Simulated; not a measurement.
Input (r2SCANh/def2-TZVPD):

Input:
```yaml
crystal:
  periodic: [false, false, false]
  atoms:
    - {symbol: C, position_ang: [-0.06202131, -0.12897927, 0.24357143]}
    - {symbol: C, position_ang: [-0.00836144, -0.78607026, -0.96303711]}
    - {symbol: C, position_ang: [-0.01037813, 0.73506140, -0.97201260]}
    - {symbol: C, position_ang: [-0.03390126, -0.02224928, 1.59714360]}
    - {symbol: H, position_ang: [0.77768823, -1.43566092, -1.33626297]}
    - {symbol: H, position_ang: [0.90443913, 1.34040822, -1.07804562]}
    - {symbol: H, position_ang: [-0.89271719, 1.26925688, -1.34476163]}
    - {symbol: H, position_ang: [0.07922200, -0.89460119, 2.23650899]}
    - {symbol: H, position_ang: [-0.18065935, 0.93402158, 2.08856936]}
basis:
  gaussian:
    orbitals: def2-TZVPD
hamiltonian:
  xc: {name: r2SCANh}
total_charge: -1
output: {forces: true}
```

End of the output:

```
WARN dft: RAYON_NUM_THREADS=4 ignored (pool sized by the plan → 4); use --threads N
Functional definition: r2SCANh
integrals: 0.08 GiB planned
951 factors; their error is unknown
mean field: 0.92 GiB planned
mean field evaluation 1: about -4220.3717 eV, gradient 4.4e1 eV
mean field evaluation 2: about -4215.5064 eV, gradient 5.9e1 eV
mean field evaluation 4: about -4225.2739 eV, gradient 5.0e0 eV
mean field evaluation 8: about -4225.3123 eV, gradient 5.9e-1 eV
mean field evaluation 16: about -4225.3128 eV, gradient 3.5e-5 eV
mean field -4225.31282913 eV, -155.2773824507 hartree, gradient 3.7e-5 eV, S^2 0.000000; 0 other end points of the search recorded, 0 dependent functions left out
the calculation of the forces begins
reference -4225.31284319 eV, -155.2773829672 hartree; 15, 15 occupied and 178, 178 virtual orbitals, 951 factors
Total energy: -4225.31284319 eV, -155.2773829672 hartree
Atom 0 at    -0.062021    -0.128979     0.243571 Å, force     0.024109     0.040303    -0.102310 eV/Å
Atom 1 at    -0.008361    -0.786070    -0.963037 Å, force    -0.002602     0.156216     0.048259 eV/Å
Atom 2 at    -0.010378     0.735061    -0.972013 Å, force    -0.038660    -0.144704     0.089836 eV/Å
Atom 3 at    -0.033901    -0.022249     1.597144 Å, force     0.004931     0.005937    -0.036441 eV/Å
Atom 4 at     0.777688    -1.435661    -1.336263 Å, force    -0.003794     0.014055     0.012127 eV/Å
Atom 5 at     0.904439     1.340408    -1.078046 Å, force     0.014650    -0.029638     0.012627 eV/Å
Atom 6 at    -0.892717     1.269257    -1.344762 Å, force     0.008871    -0.036636     0.017068 eV/Å
Atom 7 at     0.079222    -0.894601     2.236509 Å, force    -0.007229    -0.009096    -0.018709 eV/Å
Atom 8 at    -0.180659     0.934022     2.088569 Å, force    -0.000275     0.003563    -0.022458 eV/Å
Dipole moment:     0.200442     0.257230     0.023488 e Å
```
